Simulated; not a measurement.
System: C₂H, charge 0, multiplicity 2. It need not be the lowest isomer of its formula. 
Geometry from a B3LYP-D3(BJ)/def2-TZVP optimisation:
```
C
C 1 1.2000
H 1 1.0642 2 180.00
```
Charge 0, spin multiplicity 2.

Quantity: vertical electron affinity (to the singlet state of charge -1; a negative value means that the extra electron is unbound and the number depends on the basis; each state is the SCF solution reached for its spin; the UHF <S^2> is 1.11 for the doublet (pure: 0.75); for the doublet T1 is 0.062), in eV. Valence correlation only, unless marked. UHF or UKS for open shells. Spin-orbit coupling is left out. No relativistic terms. Anions need diffuse functions: aug- sets have them; def2-D sets add few. CBS marks a two-point X^-3 extrapolation of the correlation energy; Hartree-Fock from the larger set.

| level | program | vertical electron affinity (eV) | minus last row |
|---|---|---|---|
| BHLYP/def2-TZVPD | unnamed code | 2.78 | -0.10 |
| CCSD/def2-TZVPPD | unnamed code | 2.67 | -0.21 |
| CCSD/def2-QZVPPD | unnamed code | 2.75 | -0.13 |
| CCSD(T)/aug-cc-pVDZ | unnamed code | 2.71 | -0.17 |
| CCSD(T)/aug-cc-pVTZ | unnamed code | 2.85 | -0.03 |
| CCSD(T)/def2-QZVPPD | unnamed code | 2.85 | -0.03 |
| CCSD(T)/CBS(def2-TZVPPD,def2-QZVPPD) | unnamed code | 2.88 | 0.00 |
